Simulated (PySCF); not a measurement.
Isomers of C3H8S2. The calculation used PBE0-D3(BJ)/def2-SVP geometry optimisation, gas phase (PySCF 2.14.0). Energies are electronic, without zero-point or thermal terms, for one conformer each. No frequencies were run at this level. Point groups hold within 0.08 Å.

Question: Rank from lowest to highest electronic energy at this level (kJ/mol).
A. `[CH3:1][CH2:2][S:3][S:4][CH3:5]` with C1–C2–S3–S4 -63°, C2–S3–S4–C5 -86°
B. `[CH3:1][S:2][CH2:3][CH2:4][SH:5]` with C1–S2–C3–C4 65°, S2–C3–C4–S5 61°, C3–C4–S5–H -48°

Answer: A (0.0), B (19.6).

As drawn, the higher has an S–H bond, which the lower lacks.

```json
{"SMILES": "CCSSC", "E (Eh)": "-914.77142", "E rel (kJ/mol)": "0.0", "dipole (D)": "2.10", "point group": "C1", "A, B, C (MHz)": "5029, 1880, 1731"}
{"SMILES": "CSCCS", "E (Eh)": "-914.76397", "E rel (kJ/mol)": "19.6", "dipole (D)": "2.47", "point group": "C1", "A, B, C (MHz)": "5558, 1598, 1561"}
```

Question: How do the relative energies change in single points at CAM-B3LYP/def2-SVPD (no added dispersion term) on the same geometries?

Answer: 
| SMILES | PBE0-D3(BJ)/def2-SVP (kJ/mol) | CAM-B3LYP/def2-SVPD (kJ/mol) | shift |
| --- | --- | --- | --- |
| CCSSC | 0.0 | 0.0 | 0.0 |
| CSCCS | 19.6 | 15.2 | -4.4 |

Each column counts from its own lowest isomer. The order is unchanged; the largest shift is 4.4 kJ/mol.

Question: As an exercise, what shares would exp(−E/RT) give at 500 K from these electronic energies alone (no entropy, no degeneracies)?

Answer: RT = 4.157 kJ/mol: CCSSC 99.1 %, CSCCS 0.9 %.

Wall time of the runs with 13 atoms in the input: PBE0-D3(BJ)/def2-SVP geometry optimisation (2 runs), 41 to 44 s each; TDDFT CAM-B3LYP/def2-SVPD (2 runs), 77 s to 2.5 min each. They ran on one thread of Arm Neoverse V1 (where recorded). The times give a sense of scale, and aren't a controlled comparison. Some hosts were shared with other jobs.
